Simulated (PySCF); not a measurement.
Input for PySCF: R-B3LYP/6-31G* on SiH4 (SMILES [SiH4]) with ghost functions, monomers drawn apart or pushed together.

```python
from pyscf import gto, scf, dft, mp
from pyscf.data.elements import chemcore

mol = gto.M(
    atom='''
    Si   -0.04432004   -0.30236445    0.09889973
    H     0.63094637   -1.58136618    0.40109722
    H    -1.41016514   -0.30164949    0.66879936
    H    -0.13677425   -0.12743474   -1.37007421
    H     0.72520626    0.82593718    0.66896563
    ghost-C   -0.88359779    1.27967766    4.18831511
    ghost-Br    0.02533207   -0.43224949    4.45971829
    ghost-H   -0.20760504    1.92430463    3.63802447
    ghost-H   -1.11208881    1.68839190    5.16617956
    ghost-H   -1.78610649    1.08340031    3.62059126
    ''',
    basis='6-31g*',
    cart=True,
    charge=0, spin=0, verbose=3, max_memory=1800)
mf = dft.RKS(mol, xc='b3lyp')
mf.conv_tol = 1e-8
mf.max_cycle = 100
mf.kernel()
if not mf.converged:
    mf = mf.newton().run(mf.mo_coeff, mf.mo_occ)
```

What total energy does the run end on?

-291.8838 hartree.
